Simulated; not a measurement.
# O₂+ (doublet): trial inputs and their diagnosis

1 input is run for O₂+ (doublet) as typed; the log has to tell whether the result can be used and what must change.

Computed with an electronic-structure code, Gaussian basis. Level: the settings change from run to run.

## Step 1: What is computed

The geometry is a PBE0/def2-TZVP stationary point (not a proven minimum) of the parent state, kept for this charge and spin.

2 atoms, charge 1, spin multiplicity 2.

Atoms are counted from 1 here; the program's logs count them from 0.

Bond lengths: O1–O2 1.193 Å.

Geometry (Å):

```
O     0.00000    0.00000    0.00000
O     0.00000    0.00000    1.19297
```

## Step 2: Attempt 1

The input, in.yaml:

```yaml
crystal:
  periodic: [false, false, false]
  atoms:
    - {symbol: O, position_ang: [0.000000, 0.000000, 0.000000]}
    - {symbol: O, position_ang: [0.000000, 0.000000, 1.192971]}
basis:
  gaussian: {orbitals: "6-31G*", fitting: {mean_field: def2-universal-jkfit}}
total_charge: 1
magnetization: {spin_polarized: false, initial_magnetization: 1}
correlation: {active_space: {window: {electrons: 3, orbitals: 3}, states: [{multiplicity: 2, weights: [1, 1]}], root: 5}}
accuracy: high
```

Launch:

```console
> dft run in.yaml --threads 1 --pin off --events-out ev --progress --plain --max-ram 2393MiB
```

What it wrote:

```text
Error: the active space averages no state 5, counted from zero
```

Run time: 0.03 s. Hardware: 1 thread of Arm Neoverse V1, shared host.

Diagnosis: The run was refused. The root asked for lies beyond the states averaged. To mend it, average more states or name a lower root.

## Step 3: How the runs ended

| attempt | level | ended | cause | time |
| --- | --- | --- | --- | --- |
| 1 | CASSCF(3,3)/6-31G* | refused | the root asked for lies beyond the states averaged | 0.03 s |

1 refused.
